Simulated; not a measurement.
in.yaml

```yaml
crystal:
  periodic: [false, false, false]
  atoms:
    - {symbol: Co, position_ang: [0.000000, 0.000000, 0.000000]}
    - {symbol: C, position_ang: [0.000000, 0.000000, 1.692200]}
basis:
  gaussian: {orbitals: def2-SVPD}
magnetization: {spin_polarized: true, initial_magnetization: 3}
correlation: {method: ccsd, electrons: outside_noble_gas}
accuracy: high
```

```sh
$ dft run in.yaml --threads 1 --pin off --events-out ev --progress --plain --max-ram 2393MiB
```

The program prints:

```
1028 factors; integrals over basis functions are off by at most 4.2e-9 eV
mean field evaluation 1: about -38597.1771 eV, gradient 4.5e1 eV
mean field evaluation 2: about -38597.2927 eV, gradient 4.5e1 eV
mean field evaluation 4: about -38604.3046 eV, gradient 5.2e0 eV
mean field evaluation 8: about -38604.6053 eV, gradient 2.7e0 eV
mean field evaluation 16: about -38608.7773 eV, gradient 4.6e-1 eV
mean field evaluation 32: about -38572.5880 eV, gradient 1.4e2 eV
mean field evaluation 64: about -38606.5466 eV, gradient 1.9e-4 eV
mean field evaluation 96: about -38607.8612 eV, gradient 1.4e0 eV
mean field evaluation 128: about -38586.8545 eV, gradient 1.4e2 eV
mean field evaluation 160: about -38606.3587 eV, gradient 3.2e-1 eV
...
cycle  20  -8.18374153 eV  change    1.3e-8 eV  update   6.8e-9
cycle  21  -8.18374152 eV  change    1.2e-8 eV  update   4.9e-9
cycle  22  -8.18374151 eV  change    5.0e-9 eV  update   3.3e-9
cycle  23  -8.18374151 eV  change    1.4e-9 eV  update   1.8e-9
cycle  24  -8.18374151 eV  change   7.1e-10 eV  update   1.0e-9
cycle  25  -8.18374151 eV  change    1.3e-9 eV  update  6.9e-10
cycle  26  -8.18374151 eV  change    1.9e-9 eV  update  4.9e-10
cycle  27  -8.18374151 eV  change    1.3e-9 eV  update  3.4e-10
cycle  28  -8.18374150 eV  change   9.4e-10 eV  update  2.4e-10
cycle  29  -8.18374150 eV  change   4.1e-10 eV  update  1.5e-10
Total energy: -38616.96355594 eV, -1419.1472351627 hartree
```

Ran on 1 thread of Arm Neoverse V1, shared host: 85 s wall, 0.22 GiB peak host memory.
